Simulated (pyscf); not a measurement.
Structures and frequencies: ωB97X-D3(BJ)/def2-SVP in PySCF.

**Question.** Estimate the classical barrier height and the reaction energy of O=Cr(=O)=O (SMILES [O]=[Cr](=[O])=[O]) + H₃C–OH (SMILES CO) → H₃C–O–Cr(=O)(=O)–OH (SMILES C[O][Cr](=[O])(=[O])[OH]) at ωB97M-D3(BJ)/def2-TZVP. The step runs on the singlet surface, breaks H–O and forms Cr–O, H–O; take the separated reactants as zero.

**Answer.** ΔE‡ = -17.4 kcal/mol, ΔE = -61.5 kcal/mol. Zero-point energy shifts the barrier by -1.2 kcal/mol. It is an addition across a multiple bond or ene-type step, with an imaginary mode of 1816i cm⁻¹. On the reactant side the descent ends in an adduct with a Cr–O contact, 47.0 kcal/mol under the separated species and 27.8 kcal/mol under the saddle at ωB97X-D3(BJ)/def2-TZVP. At ωB97M-D3(BJ) the saddle lies under the separated reactants, which points to a path from their complex (located at ωB97X-D3(BJ) alone). What is counted as formed (Cr–O) is already present as a longer contact in the reactant adduct; forming that adduct is a step of its own. One saddle was located; it need not be the lowest between these sides.
